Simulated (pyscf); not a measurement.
# Hydrogen abstraction: H₂B–NH₂ + H• → [H₂B–NH]• + H₂

Gas phase, doublet surface, charge 0. Bonds broken: N2–H5. Bonds formed: H5–H7. PySCF, gas phase, ωB97X-D3(BJ)/def2-SVP geometries.

Transition state (Å):

```xyz
7

B     -0.2185     0.6906    -0.0919
N     -0.1533    -0.6502     0.1773
H      0.6307     1.3940     0.4232
H     -1.0805     1.1426    -0.8090
H     -1.1428    -1.4738    -0.4201
H      0.4161    -1.2907     0.7181
H     -1.7217    -1.9989    -0.7534
```

One imaginary mode, 1109i cm⁻¹; descent along it reached the two sides named.

```csv
bond,change,reactant side (Å),saddle,product side
N2–H5,breaks,1.013,1.419,2.9
H5–H7,forms,2.9,0.850,0.761
```

Electronic energies relative to the separated reactants (kcal/mol):

```tsv
level	barrier	reaction energy	reverse barrier
ωB97X-D3(BJ)/def2-TZVP	20.8	+12.9	7.9
PBE/def2-TZVP	13.5	+10.1	3.5
r²SCAN/def2-TZVP	13.2	+7.3	5.9
B3LYP-D3(BJ)/def2-TZVP	14.2	+8.0	6.2
PBE0-D3(BJ)/def2-TZVP	18.3	+13.1	5.3
M06-2X/def2-TZVP	22.2	+13.7	8.5
ωB97M-D3(BJ)/def2-TZVP	20.9	+12.6	8.2
HF/def2-TZVP	31.4	+13.0	18.4
```

With ωB97M-D3(BJ)/def2-TZVP energies and thermal terms (ideal gas, 1 atm, RRHO with modes under 100 cm⁻¹ raised to 100, one conformer, R ln 2 for chiral ones without a mode under 150 cm⁻¹), in kcal/mol:

```tsv
T (K)	ΔH‡	ΔG‡	ΔH
298	17.5	23.3	+9.1
600	17.5	29.2	+9.9
900	17.5	35.1	+10.0
1200	17.5	41.0	+9.8
```

The same reactants have a lower exit, to [HB–NH₂]• + H₂ (barrier +10.8 kcal/mol at ωB97M-D3(BJ)/def2-TZVP, against +20.9 kcal/mol here). [H₂B–NH]• lies 8.3 kcal/mol over its isomer [HB–NH₂]• (electronic energy, ωB97M-D3(BJ)/def2-TZVP). One saddle was located; it need not be the lowest between these sides. The angle at the transferred H is 177°.
